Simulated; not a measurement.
Basis-set extrapolation for C$_{4}$H$_{9}$Cl, SMILES `CCC(C)Cl` (PBE0-D4/def2-TZVP geometry, frozen core, the Gaussian-basis code of the program). Multiplicity 1, RHF reference.

```tsv
	def2-TZVPP	def2-QZVPP
HF	-616.292740	-616.312956
MP2 correlation	-0.898435	-0.962289
CCSD(T) correlation	-0.996863	not run
```

Energies in hartree. Use E(X) = E(∞) + A·exp(−7.88·√X) for Hartree–Fock and E(X) = E(∞) + B·X^(−2.97) for correlation, with X = 3 and 4, and add CCSD(T) minus MP2 of the smaller set to the MP2 limit.

Problem. What is the CCSD(T) energy at the basis-set limit?

Solution. HF limit: -616.312956 + (-0.020216) × 0.13774 = -616.31574. MP2 limit: -0.962289 + (-0.063854) × 0.74074 = -1.00959. Higher-order term: -0.996863 − (-0.898435) = -0.09843. Total: -617.42376 hartree, 352.2 kJ/mol below CCSD(T)/def2-TZVPP.

Wall-clock times of runs on this molecule (14 atoms): PBE0-D4/def2-TZVPP single point, 3.1 s; CCSD(T)/def2-TZVPP single point, 4.3 min. They ran on 4 threads of Arm Neoverse V2. The hosts were shared with other jobs. The program was a development build.
